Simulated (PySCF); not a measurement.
An unknown is described by computed data only.

Elements present: C, Cl, F and H. Monoisotopic mass: 111.9891 u.

* 1H NMR: chemical shifts (computed TMS as zero) by class: 3.15 (1 H), 1.61 (1 H), 1.19 (1 H) ppm [GIAO PBE0/pcSseg-2]
* 13C NMR: chemical shifts (computed TMS as zero) by class: 118.0 (1 C), 39.6 (1 C), 23.5 (1 C) ppm [GIAO PBE0/pcSseg-2]
* Dipole: 2.21 D [PBE0/pcSseg-2]
* NMR, other nuclei: isotropic shieldings of nuclei other than C and H, by class: 319 (1 F), 334 (1 F), 845 (1 Cl) ppm [GIAO PBE0/pcSseg-2]
* Rotational structure: rotational constants A, B, C: 5.579, 1.943, 1.770 GHz [PBE0-D3(BJ)/def2-TZVP]

Gas-phase values; electronic properties from PySCF, density fitting. Levels stand in brackets. Isolated species at its PBE0-D3(BJ)/def2-TZVP geometry, gas phase. Each NMR value is the plain mean over a class of atoms that symmetry, rotation or inversion makes alike.

Question: Which formula fits the mass and the elements?

Answer: C3H3ClF2 (calculated 111.9891). No other formula that holds each of these elements comes within 0.0003 u with a fitting electron parity and a possible valence count.

Question: Give a SMILES that accounts for the data.

Answer: Numbering: `[F:1][C:2]1([F:3])[CH2:4][C@H:5]1[Cl:6]`. Its formula, C3H3ClF2, gives 1 degree of unsaturation: 1 ring and 0 π bonds in the structure found. 3 carbons fall into 3 classes; from least to most shielded: CF2 carbon [C2] (118.0 ppm), sp3 C–Cl carbon [C5] (39.6 ppm), three-membered-ring carbon [C4] (23.5 ppm). Hydrogen classes from least to most shielded: 1 H on an sp3 C–Cl carbon, C5 (3.15 ppm), 1 H on a three-membered-ring carbon, C4 (1.61 ppm), 1 H on a three-membered-ring carbon, C4 (1.19 ppm). The other shieldings belong to: 319 ppm, fluorine of a CF2 group [F3]; 334 ppm, fluorine of a CF2 group [F1]; 845 ppm, alkyl chlorine [Cl6]. The optimised geometry has point group C1 and is an asymmetric top. Structure: 1,1-difluoro-2-chlorocyclopropane (`C1C([C@@H]1Cl)(F)F`). The assignments are read from this structure; whether some other isomer fits the data as well wasn't checked. The mirror image fits equally.

Wall time of the runs with 9 atoms in the input: PBE0/pcSseg-2 NMR shielding, 76 s; PBE0-D3(BJ)/def2-TZVP geometry optimisation, 6.3 min. They ran on 2 threads of Intel Xeon at 2.5 GHz. Each time covers all that its run computed. The hosts were shared with other jobs.
